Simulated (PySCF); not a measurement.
**C₅H₆S: NMR shifts at several levels of theory**

How much do the NMR shifts of C₅H₆S (`C#CC(=C)SC`) depend on the level of theory, and what does each level cost?

The runs use PySCF 2.14.0, with density-fitted response routines of our own; the level of theory stands in each step. All values are computed, except where a source is named. Atoms are numbered from 0 throughout.

## 1. Starting geometry

12 atoms, charge 0, multiplicity 1; geometry from: GFN2-xTB.

Bonds of the start (Å): C0–C1 1.20, C1–C2 1.41, C2–C3 1.33, C2–S4 1.78, S4–C5 1.82, C0–H6 1.05, C3–H7 1.08, C3–H8 1.08, C5–H9 1.09, C5–H10 1.09, C5–H11 1.09.

## 2. Optimising the geometry at PBE0-D3(BJ)/def2-SVP

The job: settings as JSON, then the geometry in Å.

```
{"job": {"xc": "PBE0", "basis": "def2-SVP", "d3": "d3bj", "grid": 1, "kind": "geom"}, "charge": 0, "multiplicity": 1}
C     -1.000397     1.386801     1.269244
C     -0.866342     0.494899     0.475587
C     -0.656202    -0.544045    -0.452514
C     -1.657346    -1.214928    -1.024429
S      1.032413    -0.948214    -0.851465
C      1.968040     0.248148     0.142754
H     -1.154678     2.157961     1.963530
H     -2.682821    -0.985035    -0.794612
H     -1.464846    -2.003164    -1.729851
H      3.015368     0.055148    -0.068582
H      1.762767     0.092533     1.197506
H      1.705242     1.259210    -0.153194
```

Output:

```text
step   0  E = -591.59643699  max force = 0.015719
step   1  E = -591.59865861  max force = 0.002925
step   2  E = -591.59867746  max force = 0.000352
step   3  E = -591.59867809  max force = 0.000597
step   4  E = -591.59868059  max force = 0.000164
optimisation converged
```

Wall time 25 s (1 thread, shared host).

Relaxation path:

| step | energy from step 0 (eV) | largest force component (eV/Å) |
| --- | --- | --- |
| 0 | 0.0000 | 0.8083 |
| 1 | -0.0605 | 0.1504 |
| 2 | -0.0610 | 0.0181 |
| 3 | -0.0610 | 0.0307 |
| 4 | -0.0611 | 0.0084 |

Close pairs (by a distance rule), those that changed most:

| bond | before (Å) | after (Å) | change (Å) |
| --- | --- | --- | --- |
| C0–H6 | 1.049 | 1.074 | +0.025 |
| C3–H8 | 1.075 | 1.093 | +0.017 |
| C1–C2 | 1.409 | 1.425 | +0.016 |
| C3–H7 | 1.076 | 1.091 | +0.015 |
| S4–C5 | 1.815 | 1.802 | -0.013 |
| C5–H9 | 1.086 | 1.099 | +0.013 |
| C2–C3 | 1.334 | 1.347 | +0.013 |
| C0–C1 | 1.201 | 1.214 | +0.013 |

The final coordinates are the input of the step that follows.

| at the end point | value |
| --- | --- |
| rotational constants (GHz, main isotopes) | 3.750, 2.745, 1.602 |
| dipole moment (D) | 1.47 |

## 3. Nuclear shieldings: WP04/pcSseg-1

The job: settings as JSON, then the geometry in Å.

```
{"job": {"kind": "nmr", "xc": "WP04", "basis": "pcSseg-1", "pop": false}, "charge": 0, "multiplicity": 1}
C     -0.913534     1.464726     1.174861
C     -0.750676     0.568228     0.372686
C     -0.527450    -0.479154    -0.567478
C     -1.545343    -1.144122    -1.147116
S      1.147669    -0.912800    -0.968879
C      2.125983     0.266157    -0.020406
H     -1.076065     2.255501     1.883479
H     -2.578426    -0.894241    -0.902493
H     -1.358505    -1.943503    -1.868083
H      3.171276     0.022363    -0.256130
H      1.964380     0.152860     1.059845
H      1.921013     1.301636    -0.323433
```

With the program's defaults for keys left out, this is: GIAO WP04/pcSseg-1 NMR shielding, non-relativistic, gas phase.

Output:

```text
coarse grid: 10776 points
cycle   1  E = -600.8076279714  dE =  5.663e-01  |g| = 5.699e-01  |ddm| = 3.473e+00
cycle   2  E = -600.7955215972  dE =  1.211e-02  |g| = 5.933e-01  |ddm| = 1.132e+00
cycle   3  E = -600.8810878734  dE = -8.557e-02  |g| = 1.771e-01  |ddm| = 6.151e-01
cycle   4  E = -600.8892517037  dE = -8.164e-03  |g| = 4.857e-02  |ddm| = 1.901e-01
cycle   5  E = -600.8897389008  dE = -4.872e-04  |g| = 2.525e-02  |ddm| = 5.580e-02
cycle   6  E = -600.8898817644  dE = -1.429e-04  |g| = 1.061e-02  |ddm| = 2.603e-02
cycle   7  E = -600.8899094997  dE = -2.774e-05  |g| = 1.971e-03  |ddm| = 1.095e-02
cycle   8  E = -600.8899105044  dE = -1.005e-06  |g| = 2.927e-04  |ddm| = 2.115e-03
final grid: 100024 points
cycle   9  E = -600.9467703444  dE = -3.371e-05  |g| = 6.885e-03  |ddm| = 5.714e-02
cycle  10  E = -600.9467594678  dE =  1.088e-05  |g| = 9.396e-03  |ddm| = 1.423e-02
cycle  11  E = -600.9467813761  dE = -2.191e-05  |g| = 2.339e-03  |ddm| = 9.798e-03
cycle  12  E = -600.9467826753  dE = -1.299e-06  |g| = 6.391e-04  |ddm| = 2.006e-03
cycle  13  E = -600.9467827826  dE = -1.073e-07  |g| = 1.235e-04  |ddm| = 6.933e-04
cycle  14  E = -600.9467827855  dE = -2.932e-09  |g| = 6.107e-05  |ddm| = 1.728e-04
cycle  15  E = -600.9467827864  dE = -8.638e-10  |g| = 2.346e-05  |ddm| = 7.595e-05
converged SCF energy = -600.9467827864

GIAO shielding tensors (ppm)
atom      isotropic    diamagn.    paramagn.     s11        s22        s33       span
  0 C       87.638     260.020    -172.382     26.882     40.954    195.079    168.197
  1 C       96.535     253.156    -156.622     -2.849     -2.492    294.945    297.795
  2 C       33.985     262.995    -229.010    -66.749     49.003    119.700    186.449
  3 C       47.117     250.449    -203.332    -74.229     71.925    143.657    217.886
  4 S      396.408    1059.643    -663.235    191.788    343.698    653.738    461.950
  5 C      150.023     249.976     -99.953    135.479    147.321    167.267     31.788
  6 H       28.439      34.172      -5.733     24.549     25.190     35.578     11.029
  7 H       25.969      29.718      -3.748     21.880     24.773     31.255      9.374
  8 H       26.235      29.472      -3.237     22.657     24.828     31.220      8.562
  9 H       29.879      27.419       2.460     25.500     26.959     37.179     11.679
 10 H       29.117      30.622      -1.505     25.196     27.248     34.907      9.711
 11 H       29.153      30.238      -1.085     25.258     27.159     35.042      9.784
```

It took 11 s on 1 thread, shared host.

The references, computed at this level on geometries of the same kind, shield at (ppm): ¹H TMS 31.56, ¹³C TMS 172.4, ³³S CS2 462. Their shielding less the atom's gives the shift. The references are single molecules in the gas phase. Atoms listed in one row are averaged.

| atoms | environment | σ (ppm) | δ (ppm) |
| --- | --- | --- | --- |
| C2 | fully substituted alkene carbon | 34.0 | 138.5 |
| C3 | terminal =CH2 carbon | 47.1 | 125.3 |
| C0 | terminal alkyne carbon | 87.6 | 84.8 |
| C1 | alkyne carbon | 96.5 | 75.9 |
| C5 | methyl carbon bonded to S | 150.0 | 22.4 |
| H7 | hydrogen on a terminal =CH2 carbon | 25.97 | 5.59 |
| H8 | hydrogen on a terminal =CH2 carbon | 26.23 | 5.33 |
| H6 | hydrogen on a terminal alkyne carbon | 28.44 | 3.12 |
| H9, H10, H11 | hydrogen on a methyl carbon bonded to S | 29.38 | 2.18 |
| S4 | sulfide sulfur | 396 | 66 |

## 4. Shielding tensors: B97-2/pcSseg-1

The job, as its differences from that of step 3:

```diff
@@ -1,2 +1,2 @@
-{"job": {"kind": "nmr", "xc": "WP04", "basis": "pcSseg-1", "pop": false}, "charge": 0, "multiplicity": 1}
+{"job": {"kind": "nmr", "xc": "B97-2", "basis": "pcSseg-1", "pop": false}, "charge": 0, "multiplicity": 1}
 C     -0.913534     1.464726     1.174861
```

Level: GIAO B97-2/pcSseg-1 NMR shielding, non-relativistic, gas phase.

Output:

```text
coarse grid: 10776 points
cycle   1  E = -592.0849213089  dE =  6.352e-01  |g| = 3.569e-01  |ddm| = 3.399e+00
cycle   2  E = -592.0853184905  dE = -3.972e-04  |g| = 3.621e-01  |ddm| = 7.384e-01
cycle   3  E = -592.1157039117  dE = -3.039e-02  |g| = 1.032e-01  |ddm| = 3.619e-01
cycle   4  E = -592.1185426490  dE = -2.839e-03  |g| = 2.573e-02  |ddm| = 1.266e-01
cycle   5  E = -592.1187062111  dE = -1.636e-04  |g| = 9.650e-03  |ddm| = 3.598e-02
cycle   6  E = -592.1187277774  dE = -2.157e-05  |g| = 3.084e-03  |ddm| = 1.323e-02
cycle   7  E = -592.1187293161  dE = -1.539e-06  |g| = 1.801e-03  |ddm| = 3.129e-03
final grid: 100024 points
cycle   8  E = -592.1503413993  dE = -3.308e-05  |g| = 4.991e-03  |ddm| = 5.203e-02
cycle   9  E = -592.1503171710  dE =  2.423e-05  |g| = 1.065e-02  |ddm| = 1.109e-02
cycle  10  E = -592.1503467635  dE = -2.959e-05  |g| = 1.021e-03  |ddm| = 8.246e-03
cycle  11  E = -592.1503469642  dE = -2.006e-07  |g| = 4.317e-04  |ddm| = 1.038e-03
cycle  12  E = -592.1503470114  dE = -4.724e-08  |g| = 8.667e-05  |ddm| = 4.676e-04
cycle  13  E = -592.1503470132  dE = -1.815e-09  |g| = 3.771e-05  |ddm| = 1.222e-04
cycle  14  E = -592.1503470136  dE = -3.691e-10  |g| = 8.507e-06  |ddm| = 3.674e-05
converged SCF energy = -592.1503470136

GIAO shielding tensors (ppm)
atom      isotropic    diamagn.    paramagn.     s11        s22        s33       span
  0 C       95.691     259.711    -164.019     36.947     51.261    198.866    161.920
  1 C      104.751     253.691    -148.940      8.043      9.475    296.735    288.693
  2 C       49.540     261.236    -211.695    -50.523     66.227    132.917    183.440
  3 C       60.435     249.201    -188.766    -57.905     85.474    153.735    211.640
  4 S      468.363    1056.170    -587.807    271.388    414.122    719.580    448.193
  5 C      163.899     249.563     -85.664    150.349    162.045    179.301     28.952
  6 H       28.077      33.375      -5.297     23.967     24.692     35.572     11.605
  7 H       25.513      29.234      -3.720     21.243     24.265     31.032      9.789
  8 H       25.806      29.226      -3.420     22.233     24.303     30.882      8.649
  9 H       29.611      27.677       1.933     24.896     26.568     37.367     12.471
 10 H       28.911      29.893      -0.982     24.621     26.913     35.200     10.579
 11 H       28.950      29.625      -0.675     24.678     26.828     35.345     10.668
```

Wall time 11 s (1 thread, shared host).

Key values: δ C2 134.1, C3 123.3, C0 88.0, C1 78.9, H7 5.86, H8 5.57 ppm.

## 5. Shielding tensors: BHandHLYP/pcSseg-1

The job, as its differences from that of step 4:

```diff
@@ -1,2 +1,2 @@
-{"job": {"kind": "nmr", "xc": "B97-2", "basis": "pcSseg-1", "pop": false}, "charge": 0, "multiplicity": 1}
+{"job": {"kind": "nmr", "xc": "BHandHLYP", "basis": "pcSseg-1", "pop": false}, "charge": 0, "multiplicity": 1}
 C     -0.913534     1.464726     1.174861
```

Method: GIAO BHandHLYP/pcSseg-1 NMR shielding, non-relativistic, gas phase.

Output:

```text
coarse grid: 10776 points
cycle   1  E = -591.9945373060  dE =  8.099e-01  |g| = 3.225e-01  |ddm| = 3.337e+00
cycle   2  E = -592.0137242450  dE = -1.919e-02  |g| = 2.375e-01  |ddm| = 6.985e-01
cycle   3  E = -592.0249723498  dE = -1.125e-02  |g| = 8.325e-02  |ddm| = 2.619e-01
cycle   4  E = -592.0264722838  dE = -1.500e-03  |g| = 3.778e-02  |ddm| = 1.064e-01
cycle   5  E = -592.0268088837  dE = -3.366e-04  |g| = 1.089e-02  |ddm| = 3.348e-02
cycle   6  E = -592.0268367070  dE = -2.782e-05  |g| = 2.543e-03  |ddm| = 1.118e-02
cycle   7  E = -592.0268385837  dE = -1.877e-06  |g| = 7.522e-04  |ddm| = 2.926e-03
final grid: 100024 points
cycle   8  E = -592.0597768086  dE = -1.123e-05  |g| = 2.212e-03  |ddm| = 1.724e-02
cycle   9  E = -592.0597771943  dE = -3.857e-07  |g| = 1.848e-03  |ddm| = 4.112e-03
cycle  10  E = -592.0597780468  dE = -8.525e-07  |g| = 3.773e-04  |ddm| = 1.998e-03
cycle  11  E = -592.0597780766  dE = -2.978e-08  |g| = 1.484e-04  |ddm| = 4.242e-04
cycle  12  E = -592.0597780814  dE = -4.796e-09  |g| = 5.486e-05  |ddm| = 1.400e-04
cycle  13  E = -592.0597780822  dE = -7.929e-10  |g| = 1.277e-05  |ddm| = 6.080e-05
converged SCF energy = -592.0597780822

GIAO shielding tensors (ppm)
atom      isotropic    diamagn.    paramagn.     s11        s22        s33       span
  0 C       92.116     261.161    -169.045     31.854     46.200    198.295    166.441
  1 C      105.483     255.621    -150.138      2.795      4.950    308.702    305.908
  2 C       44.109     259.926    -215.817    -72.178     67.419    137.085    209.264
  3 C       54.606     249.895    -195.289    -75.271     85.173    153.917    229.188
  4 S      482.562    1055.289    -572.727    279.963    420.724    747.000    467.037
  5 C      165.069     248.655     -83.586    150.830    165.394    178.983     28.153
  6 H       28.033      32.762      -4.728     23.848     24.553     35.698     11.849
  7 H       25.527      29.139      -3.612     21.103     24.121     31.357     10.255
  8 H       25.819      29.349      -3.530     22.173     24.143     31.141      8.968
  9 H       29.740      27.816       1.924     24.896     26.595     37.729     12.834
 10 H       29.003      29.896      -0.893     24.583     27.066     35.360     10.778
 11 H       29.045      29.640      -0.595     24.648     26.978     35.508     10.860
```

Run time: 10 s. Hardware: 1 thread, shared host.

Key values: δ C2 139.9, C3 129.4, C0 91.9, C1 78.5, H7 5.92, H8 5.62 ppm.

(Continued in part 2 of 2.)
